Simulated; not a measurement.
Someone proposes this structure and relaxes it. CH3O (intended: SMILES [CH2]O), torsions set: H3-C1-O2-H5 = 60 deg.

```xyz
5

C     -0.3175     0.2305     0.2860
O      0.9032    -0.3635     0.1413
H     -1.1487    -0.4291     0.1483
H     -0.4208     1.2927     0.1679
H      0.9837    -0.7305    -0.7433
```
Charge 0, spin multiplicity 2.

Where does a relaxation with frozen-core CCSD(T)/def2-TZVP, unrestricted take it?

After 12 energy evaluations the energy has fallen by 5.65 kcal/mol and the intended bonds are there. The end point (C1): minimum. The set torsions now read 25°.

Final geometry:
```xyz
5

C     -0.3439     0.3038     0.0066
O      0.9542    -0.1167    -0.1129
H     -1.1253    -0.4437     0.0952
H     -0.4396     1.2651     0.4919
H      0.9544    -1.0084    -0.4806
```

At the end point <S²> of the reference = 0.76. Bonds are judged by distance (1.2 times the sum of covalent radii, 1.32 for bridging hydrogen, 1.5 where pieces are held stiffly; atoms across a flat four-ring of two O, N, S or halogen bridges, and doubly bridged s-block atoms, are not joined).
